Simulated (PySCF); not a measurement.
Molecule: 2-methylaziridine (SMILES C1[C@@H](C)N1).

Atom-mapped SMILES (the numbers label the heavy atoms): `[CH3:1][C@@H:2]1[CH2:3][NH:4]1` (H(Xn): hydrogen on atom n). Ha(C3) is cis to C1 on the ring; Hb(C3) is trans to C1 on the ring.

Geometry PBE0-D3(BJ)/def2-SVP throughout; GIAO in PySCF 2.14.0 with density-fitted response routines, gas phase, one conformer, non-relativistic; equivalent atoms averaged; basis pcSseg-2.

**Question.** How do the absolute shieldings σ depend on the functional? (ppm; last column core-seconds on shared hosts with different chips, so compare them loosely; the GGAs took longer than the global hybrids here, which isn't the general rule, and the cause wasn't traced)

**Answer.** 
| functional | kind | C3 | C1 | C2 | N4 | H(C2) | Hb(C3) | H(C1) | Ha(C3) | H(N4) | core-s |
| --- | --- | --- | --- | --- | --- | --- | --- | --- | --- | --- | --- |
| HF | Hartree–Fock | 168.4 | 169.0 | 169.6 | 251.6 | 30.22 | 30.29 | 30.53 | 30.66 | 32.89 | 11 |
| LDA | LDA | 150.2 | 156.9 | 150.8 | 223.0 | 28.96 | 29.23 | 29.60 | 29.54 | 31.76 | 25 |
| PBE | GGA | 150.2 | 155.3 | 150.3 | 221.8 | 29.46 | 29.69 | 29.99 | 29.98 | 32.23 | 30 |
| BLYP | GGA | 145.6 | 150.2 | 145.3 | 216.6 | 29.65 | 29.84 | 30.14 | 30.15 | 32.44 | 30 |
| BP86 | GGA | 150.0 | 155.0 | 150.1 | 221.6 | 29.54 | 29.75 | 30.04 | 30.03 | 32.29 | 30 |
| OPBE | GGA | 155.9 | 161.1 | 155.8 | 228.3 | 29.52 | 29.77 | 30.05 | 30.03 | 32.16 | 32 |
| KT2 | GGA | 155.1 | 158.2 | 155.1 | 225.1 | 29.52 | 29.75 | 29.97 | 30.02 | 32.37 | 30 |
| KT3 | GGA | 154.1 | 157.2 | 153.7 | 224.5 | 29.71 | 29.92 | 30.14 | 30.19 | 32.46 | 30 |
| B97-D | GGA | 150.3 | 154.7 | 150.0 | 222.4 | 29.70 | 29.90 | 30.17 | 30.19 | 32.43 | 30 |
| B3LYP | global hybrid | 151.0 | 155.1 | 151.1 | 224.9 | 29.72 | 29.90 | 30.19 | 30.22 | 32.47 | 19 |
| PBE0 | global hybrid | 156.4 | 160.7 | 157.0 | 231.2 | 29.61 | 29.80 | 30.09 | 30.11 | 32.31 | 19 |
| mPW1PW91 | global hybrid | 155.7 | 160.0 | 156.1 | 230.5 | 29.67 | 29.85 | 30.14 | 30.16 | 32.34 | 19 |
| WP04 | global hybrid | 143.2 | 148.1 | 141.9 | 215.5 | 30.00 | 30.16 | 30.45 | 30.40 | 32.40 | 20 |
| B97-2 | global hybrid | 155.9 | 159.9 | 156.1 | 230.3 | 29.74 | 29.92 | 30.19 | 30.22 | 32.41 | 19 |
| BHandHLYP | global hybrid | 158.0 | 160.9 | 158.5 | 235.6 | 29.86 | 30.00 | 30.28 | 30.35 | 32.56 | 19 |
| CAM-B3LYP | range-separated hybrid | 154.9 | 159.1 | 155.4 | 230.9 | 29.66 | 29.81 | 30.16 | 30.16 | 32.38 | 28 |
| wB97X-D | range-separated hybrid | 156.5 | 161.1 | 157.1 | 232.2 | 29.73 | 29.89 | 30.21 | 30.20 | 32.39 | 25 |
| LC-wPBE | range-separated hybrid | 160.7 | 166.0 | 161.7 | 238.5 | 29.66 | 29.80 | 30.21 | 30.13 | 32.24 | 35 |

**Question.** Which nucleus moves most, in ppm?

**Answer.** N4 (amine nitrogen): from 215.5 ppm with WP04 to 251.6 ppm with HF. The smallest spread is 0.93 ppm, at H(C1). Proton shifts span only some 12 ppm, so a few tenths of a ppm matter as much there as several ppm in carbon.
